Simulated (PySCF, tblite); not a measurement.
# C3H4AlF3N2, a complex of two parts: infrared bands, interaction energy, NMR shifts and electronic excitations, part 3 of 4

tblite 0.8.0 and PySCF 2.14.0. Atoms count from 0, parts from 1. The steps go on from the part before.

### Step 7. Counterpoise and decomposition: M06-2X-D3(0)/def2-SVPD

What the job is given:

```
{"job": {"kind": "inter", "xc": "M06-2X", "basis": "def2-SVPD", "disp": "d3zero"}, "charge": 0, "multiplicity": 1, "parts": [{"atoms": "0-3", "charge": 0, "multiplicity": 1}, {"atoms": "4-12", "charge": 0, "multiplicity": 1}]}
F      0.057331    -0.968475     0.059824
Al     0.076672     0.683964    -0.078768
F      0.429707     1.610349     1.231157
F      0.615077     1.139337    -1.580029
C     -3.997534     1.147519    -0.848499
C     -2.931079     1.504411    -0.025743
N     -1.830307     0.904239    -0.446137
N     -2.157734     0.177776    -1.506521
C     -3.456083     0.292492    -1.789362
H     -5.015878     1.465964    -0.769377
H     -2.908958     2.149729     0.829285
H     -1.430708    -0.355204    -1.965308
H     -3.916218    -0.217983    -2.611391
```

Level: M06-2X-D3(0)/def2-SVPD interaction energy, counterpoise and uncorrected, gas phase.

Standard output:

```text
part 1, own basis, geometry of the cluster
coarse grid: 22256 points
cycle   1  E = -541.6465149810  dE = -2.009e-02  |g| = 8.118e-01  |ddm| = 2.142e+00
cycle   2  E = -541.6030919007  dE =  4.342e-02  |g| = 1.020e+00  |ddm| = 1.204e+00
cycle   3  E = -541.7680438158  dE = -1.650e-01  |g| = 2.930e-02  |ddm| = 6.045e-01
cycle   4  E = -541.7682221216  dE = -1.783e-04  |g| = 5.236e-03  |ddm| = 3.195e-02
cycle   5  E = -541.7682348354  dE = -1.271e-05  |g| = 1.903e-03  |ddm| = 9.666e-03
cycle   6  E = -541.7682355024  dE = -6.670e-07  |g| = 1.437e-03  |ddm| = 2.244e-03
final grid: 46704 points
cycle   7  E = -541.7684697844  dE = -2.938e-06  |g| = 2.060e-03  |ddm| = 5.691e-03
cycle   8  E = -541.7684695916  dE =  1.928e-07  |g| = 2.450e-03  |ddm| = 2.436e-03
cycle   9  E = -541.7684705347  dE = -9.430e-07  |g| = 9.286e-05  |ddm| = 1.316e-03
cycle  10  E = -541.7684705396  dE = -4.891e-09  |g| = 1.373e-05  |ddm| = 1.449e-04
cycle  11  E = -541.7684705397  dE = -9.823e-11  |g| = 6.394e-06  |ddm| = 2.351e-05
converged SCF energy = -541.7684705397

part 2, own basis, geometry of the cluster
coarse grid: 35672 points
cycle   1  E = -225.9130227575  dE =  1.260e+00  |g| = 3.539e-01  |ddm| = 4.929e+00
cycle   2  E = -225.9127521506  dE =  2.706e-04  |g| = 3.977e-01  |ddm| = 1.115e+00
cycle   3  E = -225.9474288085  dE = -3.468e-02  |g| = 5.704e-02  |ddm| = 5.742e-01
cycle   4  E = -225.9481319550  dE = -7.031e-04  |g| = 1.985e-02  |ddm| = 1.185e-01
cycle   5  E = -225.9482260020  dE = -9.405e-05  |g| = 5.719e-03  |ddm| = 4.747e-02
cycle   6  E = -225.9482343589  dE = -8.357e-06  |g| = 1.276e-03  |ddm| = 1.074e-02
final grid: 77096 points
cycle   7  E = -225.9479864731  dE = -1.863e-06  |g| = 1.854e-03  |ddm| = 2.058e-02
cycle   8  E = -225.9479860741  dE =  3.990e-07  |g| = 2.317e-03  |ddm| = 7.325e-03
cycle   9  E = -225.9479873211  dE = -1.247e-06  |g| = 3.063e-04  |ddm| = 4.236e-03
cycle  10  E = -225.9479873429  dE = -2.183e-08  |g| = 4.913e-05  |ddm| = 6.637e-04
cycle  11  E = -225.9479873442  dE = -1.266e-09  |g| = 2.181e-05  |ddm| = 1.629e-04
cycle  12  E = -225.9479873443  dE = -1.492e-10  |g| = 7.683e-06  |ddm| = 5.282e-05
converged SCF energy = -225.9479873443

part 1, own basis, relaxed alone
coarse grid: 22256 points
cycle   1  E = -541.6632000714  dE =  1.102e-02  |g| = 8.021e-01  |ddm| = 2.136e+00
cycle   2  E = -541.6260428981  dE =  3.716e-02  |g| = 9.870e-01  |ddm| = 1.146e+00
cycle   3  E = -541.7792401879  dE = -1.532e-01  |g| = 2.810e-02  |ddm| = 5.720e-01
cycle   4  E = -541.7793895755  dE = -1.494e-04  |g| = 4.438e-03  |ddm| = 3.150e-02
cycle   5  E = -541.7793987757  dE = -9.200e-06  |g| = 8.181e-04  |ddm| = 8.511e-03
final grid: 46704 points
cycle   6  E = -541.7792548319  dE = -3.041e-06  |g| = 7.019e-04  |ddm| = 5.891e-03
cycle   7  E = -541.7792548893  dE = -5.743e-08  |g| = 6.663e-04  |ddm| = 8.952e-04
cycle   8  E = -541.7792549586  dE = -6.924e-08  |g| = 1.060e-04  |ddm| = 3.992e-04
cycle   9  E = -541.7792549619  dE = -3.324e-09  |g| = 1.334e-05  |ddm| = 1.169e-04
cycle  10  E = -541.7792549619  dE = -6.571e-11  |g| = 8.382e-06  |ddm| = 1.971e-05
converged SCF energy = -541.7792549619

part 2, own basis, relaxed alone
coarse grid: 35672 points
cycle   1  E = -225.9160328942  dE =  1.237e+00  |g| = 3.461e-01  |ddm| = 4.909e+00
cycle   2  E = -225.9165996568  dE = -5.668e-04  |g| = 3.842e-01  |ddm| = 1.074e+00
cycle   3  E = -225.9490423050  dE = -3.244e-02  |g| = 5.795e-02  |ddm| = 5.424e-01
cycle   4  E = -225.9497756629  dE = -7.334e-04  |g| = 1.900e-02  |ddm| = 1.203e-01
cycle   5  E = -225.9498603799  dE = -8.472e-05  |g| = 6.054e-03  |ddm| = 4.487e-02
cycle   6  E = -225.9498689036  dE = -8.524e-06  |g| = 1.600e-03  |ddm| = 1.192e-02
final grid: 77096 points
cycle   7  E = -225.9496435997  dE = -1.416e-06  |g| = 2.571e-03  |ddm| = 2.367e-02
cycle   8  E = -225.9496423759  dE =  1.224e-06  |g| = 3.500e-03  |ddm| = 1.005e-02
cycle   9  E = -225.9496451773  dE = -2.801e-06  |g| = 3.360e-04  |ddm| = 6.405e-03
cycle  10  E = -225.9496452044  dE = -2.702e-08  |g| = 5.399e-05  |ddm| = 6.931e-04
cycle  11  E = -225.9496452060  dE = -1.592e-09  |g| = 2.395e-05  |ddm| = 1.815e-04
cycle  12  E = -225.9496452061  dE = -1.879e-10  |g| = 9.924e-06  |ddm| = 4.926e-05
converged SCF energy = -225.9496452061

cluster
final grid: 123800 points
cycle   1  E = -767.7938978742  dE = -5.335e-02  |g| = 1.968e-01  |ddm| = 4.137e+00
cycle   2  E = -767.7879092186  dE =  5.989e-03  |g| = 2.668e-01  |ddm| = 8.310e-01
cycle   3  E = -767.8038044777  dE = -1.590e-02  |g| = 2.234e-02  |ddm| = 3.512e-01
cycle   4  E = -767.8039275602  dE = -1.231e-04  |g| = 9.416e-03  |ddm| = 5.312e-02
cycle   5  E = -767.8039496963  dE = -2.214e-05  |g| = 3.924e-03  |ddm| = 2.268e-02
cycle   6  E = -767.8039534292  dE = -3.733e-06  |g| = 1.329e-03  |ddm| = 8.617e-03
cycle   7  E = -767.8039538398  dE = -4.106e-07  |g| = 3.688e-04  |ddm| = 2.804e-03
cycle   8  E = -767.8039538872  dE = -4.738e-08  |g| = 1.306e-04  |ddm| = 8.066e-04
cycle   9  E = -767.8039538921  dE = -4.982e-09  |g| = 4.895e-05  |ddm| = 3.418e-04
cycle  10  E = -767.8039538929  dE = -7.365e-10  |g| = 1.111e-05  |ddm| = 9.087e-05
converged SCF energy = -767.8039538929

part 1 in the basis of the cluster
final grid: 123800 points
cycle   1  E = -541.7710961142  dE = -2.618e-03  |g| = 5.999e-03  |ddm| = 1.767e+00
cycle   2  E = -541.7711040253  dE = -7.911e-06  |g| = 8.700e-04  |ddm| = 1.055e-01
cycle   3  E = -541.7711041151  dE = -8.974e-08  |g| = 5.545e-04  |ddm| = 7.849e-03
cycle   4  E = -541.7711041576  dE = -4.250e-08  |g| = 2.142e-04  |ddm| = 7.320e-04
cycle   5  E = -541.7711041649  dE = -7.321e-09  |g| = 1.199e-05  |ddm| = 3.647e-04
cycle   6  E = -541.7711041650  dE = -6.935e-11  |g| = 7.151e-06  |ddm| = 4.541e-05
converged SCF energy = -541.7711041650

part 2 in the basis of the cluster
final grid: 123800 points
cycle   1  E = -225.9502209576  dE = -2.244e-03  |g| = 6.128e-03  |ddm| = 2.897e+00
cycle   2  E = -225.9502417689  dE = -2.081e-05  |g| = 2.392e-03  |ddm| = 2.018e-01
cycle   3  E = -225.9502419722  dE = -2.033e-07  |g| = 2.504e-03  |ddm| = 1.550e-02
cycle   4  E = -225.9502433182  dE = -1.346e-06  |g| = 1.763e-04  |ddm| = 4.394e-03
cycle   5  E = -225.9502433248  dE = -6.574e-09  |g| = 9.990e-05  |ddm| = 5.159e-04
cycle   6  E = -225.9502433270  dE = -2.236e-09  |g| = 2.076e-05  |ddm| = 1.658e-04
cycle   7  E = -225.9502433271  dE = -9.373e-11  |g| = 1.006e-05  |ddm| = 7.197e-05
converged SCF energy = -225.9502433271

Interaction energy (kcal/mol)
  counterpoise      -51.970
  uncorrected       -55.040
  dispersion part    -0.134
  deformation         7.808
  binding           -44.162

Decomposition of the uncorrected value (kcal/mol)
  electrostatic     -70.786
  Pauli              55.667
  orbital           -39.788
  dispersion         -0.134

Charge of each part in the cluster: -0.102 0.102
```

It took 1.8 min on 1 thread of Arm Neoverse V2, shared host; peak memory 0.7 GiB.

In short: -51.97 kcal/mol with counterpoise, basis-set superposition error 3.07.

### Step 8. Counterpoise and decomposition: B3LYP-D3(BJ)/6-311++G**

The job, as its differences from that of step 7:

```diff
@@ -1,2 +1,2 @@
-{"job": {"kind": "inter", "xc": "M06-2X", "basis": "def2-SVPD", "disp": "d3zero"}, "charge": 0, "multiplicity": 1, "parts": [{"atoms": "0-3", "charge": 0, "multiplicity": 1}, {"atoms": "4-12", "charge": 0, "multiplicity": 1}]}
+{"job": {"kind": "inter", "xc": "B3LYP", "basis": "6-311++G**", "disp": "d3bj"}, "charge": 0, "multiplicity": 1, "parts": [{"atoms": "0-3", "charge": 0, "multiplicity": 1}, {"atoms": "4-12", "charge": 0, "multiplicity": 1}]}
 F      0.057331    -0.968475     0.059824
```

Level: B3LYP-D3(BJ)/6-311++G** interaction energy, counterpoise and uncorrected, gas phase.

Standard output:

```text
part 1, own basis, geometry of the cluster
coarse grid: 4888 points
cycle   1  E = -542.0936504296  dE =  1.815e-01  |g| = 1.071e+00  |ddm| = 1.763e+00
cycle   2  E = -541.6386517298  dE =  4.550e-01  |g| = 2.051e+00  |ddm| = 1.706e+00
cycle   3  E = -542.2786747466  dE = -6.400e-01  |g| = 2.501e-02  |ddm| = 1.104e+00
cycle   4  E = -542.2787322248  dE = -5.748e-05  |g| = 1.804e-02  |ddm| = 2.810e-02
cycle   5  E = -542.2787616184  dE = -2.939e-05  |g| = 9.506e-03  |ddm| = 9.869e-03
cycle   6  E = -542.2787743373  dE = -1.272e-05  |g| = 1.511e-03  |ddm| = 4.081e-03
cycle   7  E = -542.2787746811  dE = -3.438e-07  |g| = 9.032e-05  |ddm| = 1.016e-03
final grid: 46704 points
cycle   8  E = -542.2918077800  dE = -2.732e-05  |g| = 3.001e-03  |ddm| = 1.186e-02
cycle   9  E = -542.2918060449  dE =  1.735e-06  |g| = 4.652e-03  |ddm| = 2.997e-03
cycle  10  E = -542.2918090557  dE = -3.011e-06  |g| = 2.796e-04  |ddm| = 2.051e-03
cycle  11  E = -542.2918090650  dE = -9.278e-09  |g| = 3.264e-05  |ddm| = 2.143e-04
cycle  12  E = -542.2918090651  dE = -1.824e-10  |g| = 8.959e-06  |ddm| = 4.359e-05
converged SCF energy = -542.2918090651

part 2, own basis, geometry of the cluster
coarse grid: 7864 points
cycle   1  E = -226.2236716610  dE =  1.015e+00  |g| = 4.016e-01  |ddm| = 2.917e+00
cycle   2  E = -226.1768618325  dE =  4.681e-02  |g| = 6.067e-01  |ddm| = 1.444e+00
cycle   3  E = -226.2645050568  dE = -8.764e-02  |g| = 1.054e-01  |ddm| = 7.227e-01
cycle   4  E = -226.2665931685  dE = -2.088e-03  |g| = 4.242e-02  |ddm| = 1.261e-01
cycle   5  E = -226.2670087409  dE = -4.156e-04  |g| = 6.276e-03  |ddm| = 4.683e-02
cycle   6  E = -226.2670155696  dE = -6.829e-06  |g| = 3.183e-03  |ddm| = 1.132e-02
cycle   7  E = -226.2670179612  dE = -2.392e-06  |g| = 4.853e-04  |ddm| = 3.350e-03
final grid: 77096 points
cycle   8  E = -226.2631599176  dE = -1.808e-05  |g| = 5.184e-03  |ddm| = 4.803e-02
cycle   9  E = -226.2631535352  dE =  6.382e-06  |g| = 7.467e-03  |ddm| = 1.531e-02
cycle  10  E = -226.2631655547  dE = -1.202e-05  |g| = 1.572e-03  |ddm| = 9.375e-03
cycle  11  E = -226.2631661226  dE = -5.679e-07  |g| = 2.995e-04  |ddm| = 1.876e-03
cycle  12  E = -226.2631661410  dE = -1.843e-08  |g| = 7.901e-05  |ddm| = 4.543e-04
cycle  13  E = -226.2631661420  dE = -9.691e-10  |g| = 3.573e-05  |ddm| = 9.447e-05
cycle  14  E = -226.2631661422  dE = -2.322e-10  |g| = 9.801e-06  |ddm| = 3.631e-05
converged SCF energy = -226.2631661422

part 1, own basis, relaxed alone
coarse grid: 4888 points
cycle   1  E = -542.1082915397  dE =  2.058e-01  |g| = 1.061e+00  |ddm| = 1.783e+00
cycle   2  E = -541.7167536673  dE =  3.915e-01  |g| = 1.956e+00  |ddm| = 1.604e+00
cycle   3  E = -542.2860469672  dE = -5.693e-01  |g| = 2.068e-02  |ddm| = 1.008e+00
cycle   4  E = -542.2860890789  dE = -4.211e-05  |g| = 1.034e-02  |ddm| = 2.164e-02
cycle   5  E = -542.2860993750  dE = -1.030e-05  |g| = 2.117e-03  |ddm| = 4.573e-03
cycle   6  E = -542.2860997951  dE = -4.201e-07  |g| = 1.279e-03  |ddm| = 1.269e-03
final grid: 46704 points
cycle   7  E = -542.3011491612  dE = -3.255e-05  |g| = 5.607e-03  |ddm| = 1.615e-02
cycle   8  E = -542.3011424656  dE =  6.696e-06  |g| = 8.908e-03  |ddm| = 5.860e-03
cycle   9  E = -542.3011534268  dE = -1.096e-05  |g| = 2.942e-04  |ddm| = 3.856e-03
cycle  10  E = -542.3011534359  dE = -9.138e-09  |g| = 8.919e-05  |ddm| = 2.163e-04
cycle  11  E = -542.3011534366  dE = -7.174e-10  |g| = 5.523e-05  |ddm| = 6.045e-05
cycle  12  E = -542.3011534370  dE = -4.327e-10  |g| = 2.439e-06  |ddm| = 2.616e-05
converged SCF energy = -542.3011534370

part 2, own basis, relaxed alone
coarse grid: 7864 points
cycle   1  E = -226.2276724165  dE =  9.950e-01  |g| = 3.924e-01  |ddm| = 2.913e+00
cycle   2  E = -226.1845983295  dE =  4.307e-02  |g| = 5.855e-01  |ddm| = 1.376e+00
cycle   3  E = -226.2666022560  dE = -8.200e-02  |g| = 1.049e-01  |ddm| = 6.847e-01
cycle   4  E = -226.2686925282  dE = -2.090e-03  |g| = 4.156e-02  |ddm| = 1.312e-01
cycle   5  E = -226.2690864166  dE = -3.939e-04  |g| = 6.379e-03  |ddm| = 4.093e-02
cycle   6  E = -226.2690923312  dE = -5.915e-06  |g| = 3.715e-03  |ddm| = 8.357e-03
cycle   7  E = -226.2690952128  dE = -2.882e-06  |g| = 7.853e-04  |ddm| = 4.222e-03
final grid: 77096 points
cycle   8  E = -226.2650546453  dE = -2.130e-05  |g| = 4.859e-03  |ddm| = 6.789e-02
cycle   9  E = -226.2650511615  dE =  3.484e-06  |g| = 6.280e-03  |ddm| = 1.023e-02
cycle  10  E = -226.2650598323  dE = -8.671e-06  |g| = 1.164e-03  |ddm| = 5.654e-03
cycle  11  E = -226.2650601115  dE = -2.791e-07  |g| = 2.925e-04  |ddm| = 1.511e-03
cycle  12  E = -226.2650601302  dE = -1.874e-08  |g| = 6.088e-05  |ddm| = 3.519e-04
cycle  13  E = -226.2650601307  dE = -4.619e-10  |g| = 3.951e-05  |ddm| = 8.012e-05
cycle  14  E = -226.2650601310  dE = -3.281e-10  |g| = 1.017e-05  |ddm| = 5.257e-05
converged SCF energy = -226.2650601310

cluster
final grid: 123800 points
cycle   1  E = -768.6096199888  dE = -4.309e-02  |g| = 2.694e-01  |ddm| = 4.704e+00
cycle   2  E = -768.5584918731  dE =  5.113e-02  |g| = 5.496e-01  |ddm| = 1.393e+00
cycle   3  E = -768.6271038803  dE = -6.861e-02  |g| = 3.362e-02  |ddm| = 7.465e-01
cycle   4  E = -768.6272934666  dE = -1.896e-04  |g| = 1.292e-02  |ddm| = 1.096e-01
cycle   5  E = -768.6273201446  dE = -2.668e-05  |g| = 5.459e-03  |ddm| = 1.898e-02
cycle   6  E = -768.6273254280  dE = -5.283e-06  |g| = 2.010e-03  |ddm| = 7.710e-03
cycle   7  E = -768.6273263455  dE = -9.175e-07  |g| = 4.186e-04  |ddm| = 2.828e-03
cycle   8  E = -768.6273263762  dE = -3.077e-08  |g| = 1.687e-04  |ddm| = 5.529e-04
cycle   9  E = -768.6273263825  dE = -6.247e-09  |g| = 2.674e-05  |ddm| = 1.962e-04
cycle  10  E = -768.6273263826  dE = -9.686e-11  |g| = 1.211e-05  |ddm| = 4.302e-05
converged SCF energy = -768.6273263826

part 1 in the basis of the cluster
final grid: 123800 points
cycle   1  E = -542.2936964390  dE = -1.887e-03  |g| = 3.728e-03  |ddm| = 3.344e+00
cycle   2  E = -542.2937004058  dE = -3.967e-06  |g| = 1.917e-03  |ddm| = 1.803e-01
cycle   3  E = -542.2937006094  dE = -2.036e-07  |g| = 1.586e-03  |ddm| = 1.304e-02
cycle   4  E = -542.2937009618  dE = -3.524e-07  |g| = 1.429e-04  |ddm| = 1.834e-03
cycle   5  E = -542.2937009641  dE = -2.361e-09  |g| = 1.935e-05  |ddm| = 8.567e-04
cycle   6  E = -542.2937009641  dE = -2.274e-11  |g| = 1.441e-05  |ddm| = 3.531e-05
converged SCF energy = -542.2937009641

part 2 in the basis of the cluster
final grid: 123800 points
cycle   1  E = -226.2638671842  dE = -7.050e-04  |g| = 2.546e-03  |ddm| = 1.052e+00
cycle   2  E = -226.2638681900  dE = -1.006e-06  |g| = 2.038e-03  |ddm| = 3.243e-02
cycle   3  E = -226.2638687094  dE = -5.195e-07  |g| = 1.343e-03  |ddm| = 3.016e-03
cycle   4  E = -226.2638690884  dE = -3.790e-07  |g| = 3.557e-04  |ddm| = 2.477e-03
cycle   5  E = -226.2638691153  dE = -2.689e-08  |g| = 8.549e-05  |ddm| = 5.301e-04
cycle   6  E = -226.2638691166  dE = -1.293e-09  |g| = 3.309e-05  |ddm| = 8.477e-05
cycle   7  E = -226.2638691168  dE = -2.202e-10  |g| = 4.635e-06  |ddm| = 4.404e-05
converged SCF energy = -226.2638691168

Interaction energy (kcal/mol)
  counterpoise      -48.020
  uncorrected       -49.651
  dispersion part    -4.247
  deformation         7.049
  binding           -40.971

Decomposition of the uncorrected value (kcal/mol)
  electrostatic     -78.307
  Pauli              71.055
  orbital           -38.151
  dispersion         -4.247

Charge of each part in the cluster: -0.111 0.111
```

Wall time 57 s (1 thread of Arm Neoverse V2, shared host); peak memory 0.67 GiB.

In short: -48.02 kcal/mol with counterpoise, basis-set superposition error 1.63.

(Part 3 of 4 ends here.)
